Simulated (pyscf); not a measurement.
## Four-centre exchange: Cl–GaH₂ + silanol (HO–SiH₃) → H₃Si–O–GaH–Cl + hydrogen (H₂)

Gas phase, singlet surface, charge 0. Bonds broken: Ga2–H3, O5–H7. Bonds formed: Ga2–O5, H3–H7. Single points on ωB97X-D3(BJ)/def2-SVP structures (PySCF, gas phase).

Transition state (Å):

```xyz
10

Cl     0.7012    -1.1697     1.5908
Ga    -1.3530    -0.8896     1.0147
H     -1.6440    -1.8280    -0.4986
H     -2.5378    -0.8777     2.0043
O     -1.3514     0.3530    -0.4712
Si    -0.1554     1.4207    -0.9888
H     -1.5300    -0.8714    -0.8187
H      0.9914     0.6678    -1.5682
H      0.2966     2.2253     0.1790
H     -0.7377     2.3134    -2.0271
```

One imaginary mode, 1385i cm⁻¹; descent along it reached the two sides named, in the forms told below.

```json
[
 {"bond": "Ga2–H3", "change": "breaks", "reactant side (Å)": "1.563", "saddle": "1.804", "product side": "2.565"},
 {"bond": "O5–H7", "change": "breaks", "reactant side (Å)": "0.965", "saddle": "1.285", "product side": "3.0"},
 {"bond": "Ga2–O5", "change": "forms", "reactant side (Å)": "2.087", "saddle": "1.937", "product side": "1.771"},
 {"bond": "H3–H7", "change": "forms", "reactant side (Å)": "3.2", "saddle": "1.015", "product side": "0.762"}
]
```

Electronic energies relative to the separated reactants (kcal/mol):

| level | barrier | reaction energy | reverse barrier |
|---|---|---|---|
| ωB97X-D3(BJ)/def2-TZVP | 7.8 | -16.3 | 24.0 |
| PBE/def2-TZVP | 7.7 | -12.8 | 20.5 |
| r²SCAN/def2-TZVP | 5.6 | -15.7 | 21.3 |
| B3LYP-D3(BJ)/def2-TZVP | 9.0 | -15.1 | 24.2 |
| PBE0-D3(BJ)/def2-TZVP | 7.5 | -13.4 | 20.9 |
| M06-2X/def2-TZVP | 6.0 | -19.0 | 25.0 |
| ωB97M-D3(BJ)/def2-TZVP | 10.8 | -13.4 | 24.2 |
| HF/def2-TZVP | 24.2 | -12.4 | 36.6 |

With ωB97M-D3(BJ)/def2-TZVP energies and thermal terms (ideal gas, 1 atm, RRHO with modes under 100 cm⁻¹ raised to 100, one conformer, R ln 2 for chiral ones without a mode under 150 cm⁻¹), in kcal/mol:

```
T (K)   ΔH‡   ΔG‡     ΔH     ΔG
-----  ----  ----  -----  -----
298     9.5  21.0  -15.4  -12.9
600     9.7  32.5  -14.2  -10.9
900    10.3  43.8  -13.4   -9.4
1200   11.1  54.8  -12.8   -8.2
```

On the reactant side the descent ends in an adduct with a Ga–O contact, 18.4 kcal/mol under the separated species and 26.2 kcal/mol under the saddle at ωB97X-D3(BJ)/def2-TZVP. What is counted as formed (Ga–O) is already present as a longer contact in the reactant adduct; forming that adduct is a step of its own. At the saddle there is also a short Ga–H contact that neither side keeps. The separate H₃Si–O–GaH–Cl structure keeps one small imaginary mode (29i cm⁻¹), so it is not a strict minimum, and the reaction's ΔH and ΔG are less certain for it. This is the saddle that the search found; another between the same sides may lie lower. Elements up to Kr have no core potential and no relativistic terms here.
